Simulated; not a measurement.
Input:
A basis named .json is the Basis Set Exchange file of that set.

Input:
```yaml
crystal:
  periodic: [false, false, false]
  atoms:
    - {symbol: N, position_ang: [-0.00000000, -0.00000000, -0.13023549]}
    - {symbol: H, position_ang: [0.00000000, 0.00000000, 0.91164840]}
basis:
  gaussian:
    orbitals: def2-QZVPPD.json
    fitting: {mean_field: def2-universal-jkfit, correlation: def2-QZVPPD-RIFIT.json}
total_charge: 1
magnetization: {spin_polarized: true, initial_magnetization: 1}
correlation: {method: mp2, electrons: outside_noble_gas}
```

Task: What final total energy does it print?

Result: -54.62950 Eh (RI-MP2/def2-QZVPPD). The basis has 96 functions.

This state (charge 1, doublet) is run at the relaxed geometry of the species with charge 0 and multiplicity 3.

The determinant is spin-contaminated: <S^2> is 1.24 against 0.75 for a pure state.
